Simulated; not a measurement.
Isomers

Structures of C₃H₅S (charge +1), singlet, relaxed at PBE0-D4/def2-TZVP (vibrations not checked; lower isomers may exist, and structures with a doubtful reference or unclear bonds are left out). Program: an electronic-structure code. Basis: def2-TZVPP. Cores are frozen in the correlated methods. B3LYP uses VWN-RPA correlation.

Problem. Rank them by CCSD(T) energy, lowest first, and give each one's height above the lowest. Links in brackets join atoms within 1.22 times the sum of their covalent radii (1.1 for two metals). (An estimate is asked for; the value comes from the calculation.)
A.
C₃H₅S ([SH][C]1[CH2][CH2]1), total charge +1
```
9
angstrom
C -0.3552 0.4570 -0.4157
C 0.4640 -0.7296 -0.8918
C 0.0416 -0.6016 0.4837
S 0.0806 -1.2895 1.9402
H -1.4099 0.5129 -0.6767
H 0.1316 1.4215 -0.2874
H -0.0177 -1.5016 -1.4881
H 1.5234 -0.5940 -1.0991
H -0.6382 -0.3581 2.6152
```
B.
C₃H₅S ([CH][C][CH2][SH2]), total charge +1
```
9
angstrom
S 0.1527 0.3214 1.6084
C -0.1909 0.2577 -1.0221
C 0.6608 -0.3538 -0.0418
C -0.9157 0.7754 -1.8236
H -1.5503 1.2294 -2.5538
H 0.5761 -1.4409 -0.0017
H 1.7099 -0.0609 -0.1409
H -1.0749 -0.2416 1.6711
H 0.7197 -0.5900 2.4355
```
C.
C₃H₅S ([CH3][CH2][C][S]), total charge +1
```
9
angstrom
C -0.0877 1.0838 -0.8950
C -0.3048 -0.3916 -0.4929
C -0.0236 -0.6332 0.8730
S 0.2800 -0.8546 2.3132
H -0.3273 1.1700 -1.9541
H -0.7453 1.7419 -0.3293
H 0.9489 1.3801 -0.7420
H 0.3365 -1.0690 -1.0780
H -1.3441 -0.7101 -0.6686
```
D.
C₃H₅S ([CH3][CH][C][SH]), total charge +1
```
9
angstrom
C -0.2761 0.8984 -0.9990
C 0.2631 -0.3597 -0.4009
C 0.0403 -0.8026 0.7881
S -0.3757 -1.4510 2.1769
H -0.8143 0.6390 -1.9145
H -0.9351 1.4324 -0.3190
H 0.5663 1.5359 -1.2801
H 0.9304 -0.9818 -1.0074
H 0.6011 -0.9104 2.9560
```

Solution. By the calculation: C (0.000 eV), D (0.930 eV), A (1.120 eV), B (1.640 eV). Heights count from the lowest.

Problem. Do PBE-D4, r2SCAN-D4, PBE0-D4, B3LYP-D4, wB97M-V, HF, MP2 give the same order? (Judge from chemistry; the calculation decides.)

Solution. By the calculation: All do.

T1 diagnostic: at most 0.019.

For scale, one of the runs: CCSD(T)/def2-TZVPP, 205 basis functions, launched by `dft run in.yaml --threads 2 --pin off --events-out ev --progress --plain --max-ram 4352MiB`. Hardware: 2 CPU threads of an Arm Neoverse V2, shared host. Wall time 64 s; peak host memory 2.6 GiB.
